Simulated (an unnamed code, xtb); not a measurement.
**Redistribution: C3H7F + C2H3N → C3H9N + C2HF**

Species: C3H7F (2-fluoropropane) `CC(C)F`, singlet; C2H3N `C#CN`, singlet; C3H9N `CC(C)N`, singlet; C2HF (fluoroacetylene) `C#CF`, singlet. The partners trade F for NH2; both sit on C, so the bond types are kept.

Shapes, held fixed at every level: PBE0-D4/def2-TZVP. Flexible molecules stand in one conformer, not always the lowest. Programs: unnamed code, xtb 6.7.1, xtb 6.7.1 later snapshot. The zero-point and thermal change to 298 K, harmonic and unscaled (PBE0-D4/def2-TZVP), is +2.4 kJ/mol.

Estimate ΔH(298 K) of this reaction.

The highest level, CCSD(T)/CBS estimate, gives ΔH(298 K) = +86.3 kJ/mol; the levels span +54.9 to +101.5. The column of differences is taken from that level and isn't an error. No measured value is set beside it here. The CBS estimate extrapolates MP2 from def2-TZVPP and def2-QZVPP and adds CCSD(T) − MP2 in the triple-zeta set, cores frozen.

```csv
level,kind,ΔH(298 K) (kJ/mol),less CCSD(T)/CBS estimate
GFN1-xTB,semi-empirical,+54.9,-31.4
HF/def2-SVP,Hartree–Fock,+101.5,+15.2
r2SCAN-D4/def2-TZVPP,meta-GGA,+95.1,+8.8
BHLYP-D4/def2-TZVPP,global hybrid,+96.7,+10.4
wB97M-V/def2-TZVPP,range-separated hybrid,+89.5,+3.2
MP2/def2-SVP,perturbation theory,+77.0,-9.3
MP2/def2-TZVPP,perturbation theory,+83.8,-2.5
CCSD(T)/def2-TZVPP,coupled cluster or CI,+83.5,-2.8
CCSD(T)/CBS estimate,coupled cluster or CI,+86.3,0.0
```

Hardware: 1 to 4 threads of various AMD EPYC, Arm Neoverse and Intel Xeon processors (where recorded). The unnamed code was a development build.
